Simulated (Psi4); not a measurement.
# C2H4O− (SMILES C[CH][O-]) at U-revPBE/def2-TZVP

Aim: the vertical doublet–quartet gap of C2H4O− at U-revPBE/def2-TZVP, from 2 runs. 

Program for the calculation: Psi4 1.11.

## (1) The molecule

C2H4O−: 7 atoms, total charge -1, spin state doublet. SMILES: `C[CH][O-]`. The coordinates come from a GFN2-xTB relaxation.

Bond lengths: C1–C2 1.519 Å, C2–O3 1.311 Å, C1–H4 1.115 Å, C1–H5 1.100 Å, C1–H6 1.093 Å, C2–H7 1.124 Å. Angles: C1–C2–O3 121.0°, C1–C2–H7 111.8°, O3–C2–H7 117.8°, C2–C1–H4 114.7°, C2–C1–H5 110.8°, C2–C1–H6 109.8°, H4–C1–H5 106.3°, H4–C1–H6 106.6°, H5–C1–H6 108.4°.

## (2) Energy and gradient at U-revPBE/def2-TZVP

c2h4o.inp

```
memory 1600 MB

molecule {
  -1 2
  C     -0.489130     0.403130    -0.073660
  C      0.800230    -0.385170     0.075770
  O      1.108100    -0.966800     1.209890
  H     -1.398900    -0.219570    -0.239960
  H     -0.427090     1.093780    -0.927220
  H     -0.671930     0.988150     0.831200
  H      1.078710    -0.913510    -0.876030
  symmetry c1
  no_reorient
  no_com
}

set reference uks
set puream true
set e_convergence 1e-09
set d_convergence 1e-08
set scf_type pk
set dft_radial_points 99
set dft_spherical_points 590
set maxiter 200

E, wfn = gradient('revpbe/def2-TZVP', return_wfn=True)
oeprop(wfn, 'DIPOLE', 'MULLIKEN_CHARGES', 'QUADRUPOLE')
```

On the command line:

```
psi4 -n 1 c2h4o.inp c2h4o.out
```

c2h4o.out:

```text
Psi4 1.11 release

gradient() will perform analytic gradient computation.

   => Loading Basis Set <=

    Name: DEF2-TZVP
    Role: ORBITAL
    Keyword: BASIS

         ---------------------------------------------------------
                                   SCF
                              UKS Reference
                        1 Threads,   1525 MiB Core
         ---------------------------------------------------------

  ==> Geometry <==

    Molecular point group: c1
    Full point group: C1

    Geometry (in Angstrom), charge = -1, multiplicity = 2:

[... 139 lines left out ...]
   @UKS iter   1:  -153.21686104676832   -5.70249e-02   9.13182e-03 DIIS/ADIIS
[... 3 lines left out ...]
   @UKS iter   5:  -153.79644176952888   -3.63285e-02   1.06140e-03 DIIS/ADIIS
[... 3 lines left out ...]
   @UKS iter   9:  -153.80579139407649   -2.04382e-06   3.15516e-06 DIIS
[... 3 lines left out ...]
   @UKS iter  13:  -153.80579149817024   -5.65876e-11   2.56534e-08 DIIS
[... 11 lines left out ...]
   @S^2 Expected:                7.500000000E-01
[... 38 lines left out ...]
    Final Occupation by Irrep:
[... 12 lines left out ...]
    Two-Electron Energy =                 147.7952850733103389
[... 3 lines left out ...]
    Total Energy =                       -153.8057914981755800
[... 119 lines left out ...]
    Weights Tolerance      =       1.00E-15
[... 17 lines left out ...]
 Multipole Moments:

 ------------------------------------------------------------------------------------
     Multipole            Electronic (a.u.)      Nuclear  (a.u.)        Total (a.u.)
 ------------------------------------------------------------------------------------

 L = 1.  Multiply by 2.5417464519 to convert [e a0] to [Debye]
 Dipole X            :        -19.0377285           17.5974887           -1.4402398
 Dipole Y            :         13.6290227          -12.6191942            1.0098285
 Dipole Z            :        -17.1862520           16.0244429           -1.1618091
 Magnitude           :                                                    2.1080429

 L = 2.  Multiply by 1.3450342976 to convert [e a0^2] to [Debye ang]
 Quadrupole XX       :        -90.0198079           67.3331930          -22.6866149
 Quadrupole XY       :         50.5129368          -47.8961930            2.6167437
 Quadrupole XZ       :        -40.6342885           37.6161871           -3.0181014
[... 5 lines of this table left out ...]
 Traceless ZZ        :          3.6914234           -3.5078977            0.1835258

 ------------------------------------------------------------------------------------
  Mulliken Charges: (a.u.)
   Center  Symbol    Alpha    Beta     Spin     Total
       1     C     2.97262  3.08132 -0.10870 -0.05395
       2     C     3.41916  2.76438  0.65478 -0.18354
       3     O     4.44133  4.13652  0.30482 -0.57785
       4     H     0.61296  0.45778  0.15518 -0.07075
       5     H     0.52195  0.50519  0.01676 -0.02714
       6     H     0.49112  0.49568 -0.00456  0.01320
       7     H     0.54085  0.55913 -0.01828 -0.09998

   Total alpha = 13.00000, Total beta = 12.00000, Total charge = -1.00000

    Psi4 run time: 0:00:38.76
```

It took 40 s on 1 thread of Intel Xeon 6975P-C (Granite Rapids), shared host; peak memory 0.71 GiB.

## (3) The quartet, same level

c2h4o.py

```python
import psi4

psi4.set_memory('1600 MB')
psi4.set_num_threads(1)
psi4.set_output_file('output.dat', False)

mol = psi4.geometry("""
-1 4
C     -0.92432174     0.76180529    -0.13919723
C      1.51221554    -0.72786581     0.14318455
O      2.09400552    -1.82698722     2.28636074
H     -2.64353788    -0.41492717    -0.45345868
H     -0.80708313     2.06694464    -1.75219186
H     -1.26976367     1.86733287     1.57074035
H      2.03846647    -1.72628371    -1.65545678
units bohr
symmetry c1
no_reorient
no_com
""")

options = {'basis': 'def2-TZVP', 'reference': 'uks', 'puream': True, 'e_convergence': 1e-09, 'd_convergence': 1e-08, 'scf_type': 'pk', 'dft_radial_points': 99, 'dft_spherical_points': 590, 'maxiter': 200}
psi4.set_options(options)

result, w = psi4.gradient("revpbe", return_wfn=True)
psi4.oeprop(w, "QUADRUPOLE", "WIBERG_LOWDIN_INDICES", "MULLIKEN_CHARGES")
print('gradient / Eh bohr^-1')
print(result.np.round(6))
print(f'energy = {w.energy():.10f} Eh')
for k, v in sorted(psi4.core.scalar_variables().items()):
    print(f'{k:45s} {v:18.10f}')
```

On the command line:

```
python c2h4o.py
```

output.dat:

```text
Psi4 1.11 release

gradient() will perform analytic gradient computation.

   => Loading Basis Set <=

    Name: DEF2-TZVP
    Role: ORBITAL
    Keyword: BASIS

         ---------------------------------------------------------
                                   SCF
                              UKS Reference
                        1 Threads,   1525 MiB Core
         ---------------------------------------------------------

  ==> Geometry <==

    Molecular point group: c1
    Full point group: C1

    Geometry (in Bohr), charge = -1, multiplicity = 4:

[... 88 lines left out ...]
    Weights Tolerance      =       1.00E-15
[... 51 lines left out ...]
   @UKS iter   2:  -151.46041107437316    1.55510e+00   1.51714e-02 DIIS/ADIIS
[... 3 lines left out ...]
   @UKS iter   6:  -153.62784897575361   -1.86540e-03   3.17606e-04 DIIS/ADIIS
[... 3 lines left out ...]
   @UKS iter  10:  -153.62901322030120   -1.02305e-06   3.38733e-06 DIIS
[... 3 lines left out ...]
   @UKS iter  14:  -153.62901337275625   -1.21338e-09   8.61397e-08 DIIS
[... 11 lines left out ...]
   @Spin Contamination Metric:   4.785079657E-03
[... 3 lines left out ...]
   @S   Observed:                1.500000000E+00
[... 49 lines left out ...]
    One-Electron Energy =                -345.6528874537507363
[... 3 lines left out ...]
    VV10 Nonlocal Energy =                  0.0000000000000000
[... 26 lines left out ...]
 Dipole Z            :        -15.8301452           16.0244429            0.1942977
[... 120 lines left out ...]
 Dipole Z            :        -15.8301452           16.0244429            0.1942977
[... 64 lines left out ...]
    3     0.00530714470463     0.03137098789627
    4     0.10116347700074     0.06641650484133
    5     0.10623272501238     0.07170183459963
    6     0.00000000000000     0.05592417772526
    7     0.05592417772526     0.00000000000000

  Beta Contribution:
  Irrep: 1 Size: 7 x 7

                 1                   2                   3                   4                   5

    1     0.00000000000000     0.58812987579487     0.15092812205870     0.42770884295491     0.43169947715411
    2     0.58812987579487     0.00000000000000     1.19820134873815     0.04856222743369     0.05020462472015
    3     0.15092812205870     1.19820134873815     0.00000000000000     0.00996038065895     0.00938485228668
    4     0.42770884295491     0.04856222743369     0.00996038065895     0.00000000000000     0.01388508842429
    5     0.43169947715411     0.05020462472015     0.00938485228668     0.01388508842429     0.00000000000000
    6     0.44437783838412     0.04389817840119     0.00981742732966     0.01431726704050     0.01348532453635
    7     0.04683911692015     0.35257934524505     0.08499270526236     0.00094951981721     0.00270322047622

                 6                   7

    1     0.44437783838412     0.04683911692015
    2     0.04389817840119     0.35257934524505
    3     0.00981742732966     0.08499270526236
    4     0.01431726704050     0.00094951981721
    5     0.01348532453635     0.00270322047622
    6     0.00000000000000     0.00169953100003
    7     0.00169953100003     0.00000000000000

  Atomic Valences:

 #  #
 Irrep: 1
      1:    4.401943093722537
      2:    4.771827493011047
      3:    2.631390548818619
      4:    1.367761293469713
      5:    1.375975069454367
      6:    1.310034044361029
      7:    1.241913628202093
```

The script printed:

```text
gradient / Eh bohr^-1
[[ 6.1550e-03  3.4610e-03 -1.0786e-02]
 [-8.0450e-03 -9.8180e-03  3.8340e-03]
 [-6.3000e-05  7.3590e-03  2.7440e-03]
 [ 3.8310e-03  1.0703e-02  1.7000e-03]
 [-7.0370e-03 -7.7370e-03  1.3067e-02]
 [ 3.1380e-03 -8.9700e-03 -7.5840e-03]
 [ 2.0180e-03  5.0040e-03 -2.9750e-03]]
energy = -153.6290133729 Eh
CURRENT ENERGY                                   -153.6290133729
CURRENT REFERENCE ENERGY                         -153.6290133729
DD SOLVATION ENERGY                                 0.0000000000
DFT FUNCTIONAL TOTAL ENERGY                      -153.6290133729
DFT TOTAL ENERGY                                 -153.6290133729
DFT VV10 ENERGY                                     0.0000000000
DFT XC ENERGY                                     -20.9539477733
GRID ELECTRONS ALPHA                               14.0000002012
GRID ELECTRONS BETA                                11.0000000884
GRID ELECTRONS TOTAL                               25.0000002896
NUCLEAR REPULSION ENERGY                           67.2693618256
ONE-ELECTRON ENERGY                              -345.6528874538
PCM POLARIZATION ENERGY                             0.0000000000
PE ENERGY                                           0.0000000000
SCF ITERATION ENERGY                             -153.6290133729
SCF ITERATIONS                                     16.0000000000
SCF TOTAL ENERGY                                 -153.6290133729
TWO-ELECTRON ENERGY                               145.7084600286
XC GRID RADIAL POINTS                              99.0000000000
XC GRID SPHERICAL POINTS                          590.0000000000
XC GRID TOTAL POINTS                           390295.0000000000
```

It took 46 s on 1 thread of Intel Xeon 6975P-C (Granite Rapids), shared host; peak memory 0.71 GiB.

## (4) Summary of results

Level: U-revPBE/def2-TZVP.

| quantity | value |
| --- | --- |
| doublet: total energy | -153.80579 Eh |
| doublet: HOMO energy (highest over α and β) | 3.96 eV |
| doublet: LUMO energy (lowest over α and β) | 5.28 eV |
| doublet: ⟨S²⟩ | 0.753 |
| doublet: largest force on an atom | 0.622 eV/Å |
| quartet: total energy | -153.62901 Eh |
| quartet: HOMO energy (highest over α and β) | 4.79 eV |
| quartet: ⟨S²⟩ | 3.755 |
| quartet: largest force on an atom | 0.861 eV/Å |
| vertical energy of the quartet above the doublet | 4.810 eV |

**Reading.** The quartet holds its last electron at positive energy: it is probably unbound, and the gap below is then set by the finite basis. The largest force (doublet) is 0.62 eV/Å: the shape isn't a stationary point for this species at this level. At this shape the quartet lies 4.81 eV (464 kJ/mol) above the doublet. For an anion a state so high probably lies above electron detachment. The HOMO of this anion lies above zero, so its frontier levels hang on the basis. The HOMO (doublet) lies at positive energy, 3.96 eV, as semi-local functionals often give for anions: either the electron is unbound or self-interaction and a compact basis push the level up; values depend on the basis. The HOMO (quartet) lies at positive energy, 4.79 eV, as semi-local functionals often give for anions: either the electron is unbound or self-interaction and a compact basis push the level up; values depend on the basis.
